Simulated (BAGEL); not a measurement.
**HF/3-21G (density fitting with qzvpp-jkfit) run of [C3H5]− (SMILES C=C[CH2-])**

What is the vertical ionisation energy of [C3H5]− at HF/3-21G (density fitting with qzvpp-jkfit)? 

Program for the calculation: BAGEL 1.2.2.

1 further run of the same task is left out (it didn't finish).

## 1. The system as given

[C3H5]−: 8 atoms, total charge -1, spin state singlet. As SMILES, `C=C[CH2-]`. The coordinates come from a GFN2-xTB relaxation. This is one conformer, not always the lowest.

Bond lengths: C1–C2 1.373 Å, C2–C3 1.374 Å, C1–H4 1.084 Å, C1–H5 1.085 Å, C2–H6 1.100 Å, C3–H7 1.084 Å, C3–H8 1.085 Å. Angles: C1–C2–C3 129.8°, C1–C2–H6 115.1°, C3–C2–H6 115.1°, C2–C1–H4 122.0°, C2–C1–H5 121.9°, C2–C3–H7 122.0°, C2–C3–H8 121.9°, H4–C1–H5 116.1°, H7–C3–H8 116.1°.

## 2. The energy at HF/3-21G (density fitting with qzvpp-jkfit)

The input, input.json:

```json
{ "bagel" : [

{
  "title" : "molecule",
  "basis" : "3-21g",
  "df_basis" : "qzvpp-jkfit",
  "angstrom" : true,
  "geometry" : [
    { "atom" : "C", "xyz" : [      -0.442920,       0.972840,      -0.656060 ] },
    { "atom" : "C", "xyz" : [       0.234840,       0.220100,       0.271580 ] },
    { "atom" : "C", "xyz" : [       0.265400,      -1.142430,       0.444810 ] },
    { "atom" : "H", "xyz" : [      -1.078560,       0.521640,      -1.409180 ] },
    { "atom" : "H", "xyz" : [      -0.368470,       2.055030,      -0.681190 ] },
    { "atom" : "H", "xyz" : [       0.847520,       0.794620,       0.981140 ] },
    { "atom" : "H", "xyz" : [      -0.302810,      -1.815020,      -0.187050 ] },
    { "atom" : "H", "xyz" : [       0.845000,      -1.606780,       1.235950 ] }
  ]
},

{
  "title" : "hf",
  "charge" : -1
},

{
  "title" : "print",
  "file" : "orbitals.molden",
  "orbitals" : true
}

]}
```

Started as:

```sh
$ BAGEL_NUM_THREADS=1 BAGEL input.json > input.out
```

Log:

```text
* using 1 threads per process

  ===============================================================
  ===============================================================

  *** Geometry ***

  { "atom" : "C", "xyz" : [     -0.836997,      1.838401,     -1.239774 ] },
  { "atom" : "C", "xyz" : [      0.443783,      0.415929,      0.513212 ] },
  { "atom" : "C", "xyz" : [      0.501533,     -2.158880,      0.840569 ] },
  { "atom" : "H", "xyz" : [     -2.038183,      0.985757,     -2.662964 ] },
  { "atom" : "H", "xyz" : [     -0.696307,      3.883444,     -1.287263 ] },
  { "atom" : "H", "xyz" : [      1.601581,      1.501614,      1.854086 ] },
  { "atom" : "H", "xyz" : [     -0.572228,     -3.429891,     -0.353473 ] },
  { "atom" : "H", "xyz" : [      1.596819,     -3.036374,      2.335607 ] },

  Number of auxiliary basis functions:      315

  Since a DF basis is specified, we compute 2- and 3-index integrals:
    o Being stored without compression. Storage requirement is 0.003 GB

  Number of basis functions:       37
  Number of electrons      :       23

    * METHOD: MOLECULE                             0.07

  *** RHF ***

  === Nuclear Repulsion ===
    64.9527430804

      * DIIS with orbital gradients will be used.

  === RHF iteration (3-21g) ===
      0       -115.62784528          0.03114590           0.01
      1       -115.73115451          0.00958691           0.01
      2       -115.74471176          0.00203356           0.01
      3       -115.74533114          0.00030061           0.01
      4       -115.74534927          0.00012270           0.01
      5       -115.74535388          0.00002964           0.01
      6       -115.74535409          0.00000456           0.01
      7       -115.74535409          0.00000031           0.01
      8       -115.74535409          0.00000006           0.01
      9       -115.74535409          0.00000003           0.01
     10       -115.74535409          0.00000001           0.01
    * SCF iteration converged.

    * Permanent dipole moment:
           (   -0.193104,    -0.188582,    -0.235712) a.u.

    * METHOD: HF                                   0.11

    * METHOD: PRINT                                0.00

  ===============================================================
```

It took 0.3 s on 1 thread of Arm Neoverse V1, shared host.

## 3. Doublet neutral C3H5, same level

The input, input.json:

```json
{ "bagel": [

{
  "title": "molecule",
  "basis": "3-21g",
  "df_basis": "qzvpp-jkfit",
  "angstrom": "true",
  "geometry": [
    { "atom": "C", "xyz": [      -0.442920,       0.972840,      -0.656060 ] },
    { "atom": "C", "xyz": [       0.234840,       0.220100,       0.271580 ] },
    { "atom": "C", "xyz": [       0.265400,      -1.142430,       0.444810 ] },
    { "atom": "H", "xyz": [      -1.078560,       0.521640,      -1.409180 ] },
    { "atom": "H", "xyz": [      -0.368470,       2.055030,      -0.681190 ] },
    { "atom": "H", "xyz": [       0.847520,       0.794620,       0.981140 ] },
    { "atom": "H", "xyz": [      -0.302810,      -1.815020,      -0.187050 ] },
    { "atom": "H", "xyz": [       0.845000,      -1.606780,       1.235950 ] }
  ]
},

{
  "title": "uhf",
  "nopen": 1
},

{
  "title": "print",
  "file": "orbitals.molden",
  "orbitals": "true"
}

]}
```

Started as:

```sh
$ BAGEL_NUM_THREADS=1 BAGEL input.json > input.out
```

Log:

```text
* using 1 threads per process

  ===============================================================
  ===============================================================

  *** Geometry ***

  { "atom" : "C", "xyz" : [     -0.836997,      1.838401,     -1.239774 ] },
  { "atom" : "C", "xyz" : [      0.443783,      0.415929,      0.513212 ] },
  { "atom" : "C", "xyz" : [      0.501533,     -2.158880,      0.840569 ] },
  { "atom" : "H", "xyz" : [     -2.038183,      0.985757,     -2.662964 ] },
  { "atom" : "H", "xyz" : [     -0.696307,      3.883444,     -1.287263 ] },
  { "atom" : "H", "xyz" : [      1.601581,      1.501614,      1.854086 ] },
  { "atom" : "H", "xyz" : [     -0.572228,     -3.429891,     -0.353473 ] },
  { "atom" : "H", "xyz" : [      1.596819,     -3.036374,      2.335607 ] },

  Number of auxiliary basis functions:      315

  Since a DF basis is specified, we compute 2- and 3-index integrals:
    o Being stored without compression. Storage requirement is 0.003 GB

  Number of basis functions:       37
  Number of electrons      :       23

    * METHOD: MOLECULE                             0.07

  *** Open-shell HF ***

  === Nuclear Repulsion ===
    64.9527430804

      * DIIS with orbital gradients will be used.

  === UHF iteration (3-21g) ===
      0       -115.74719205          0.03974517           0.01
      1       -115.80451632          0.00897065           0.01
      2       -115.81373865          0.00322799           0.01
      3       -115.81687318          0.00078270           0.01
      4       -115.81905335          0.00029901           0.01
      5       -115.81984771          0.00022673           0.01
      6       -115.82071336          0.00006742           0.01
      7       -115.82072523          0.00001645           0.01
      8       -115.82073004          0.00000430           0.01
      9       -115.82073075          0.00000213           0.01
     10       -115.82073102          0.00000071           0.01
     11       -115.82073111          0.00000023           0.01
     12       -115.82073113          0.00000010           0.01
     13       -115.82073113          0.00000002           0.01
     14       -115.82073113          0.00000001           0.01
    * SCF iteration converged.

    * S^2 (UHF) is 0.9609

    * Permanent dipole moment:
           (   -0.001598,    -0.004375,    -0.007242) a.u.

    * METHOD: UHF                                  0.21

    * METHOD: PRINT                                0.00

  ===============================================================
```

Wall time 0.4 s (1 thread of Arm Neoverse V1, shared host).

## 4. Outcome

At HF/3-21G (density fitting with qzvpp-jkfit):

```
                                                              quantity          value
                                         singlet [C3H5]−: total energy  -115.74535 Eh
                                          singlet [C3H5]−: HOMO energy        0.49 eV
                                          singlet [C3H5]−: LUMO energy       12.96 eV
singlet [C3H5]−: HOMO–LUMO gap (to an unbound level, set by the basis)       12.47 eV
                                    doublet neutral C3H5: total energy  -115.82073 Eh
                                   doublet neutral C3H5: dipole moment         0.02 D
                                            doublet neutral C3H5: ⟨S²⟩          0.961
                   vertical detachment energy (to the doublet neutral)      -2.051 eV
```

In words: The species is unbound against losing an electron at this level, by 2.05 eV (−47 kcal/mol); missing correlation or diffuse functions can give that sign where the real anion is bound. The HOMO (singlet [C3H5]−) lies at positive energy, 0.49 eV: the electron is unbound at this level or held by a compact basis; values depend on the basis. ⟨S²⟩ (doublet neutral C3H5) is 0.96 where a pure doublet has 0.75: the reference is spin-contaminated.
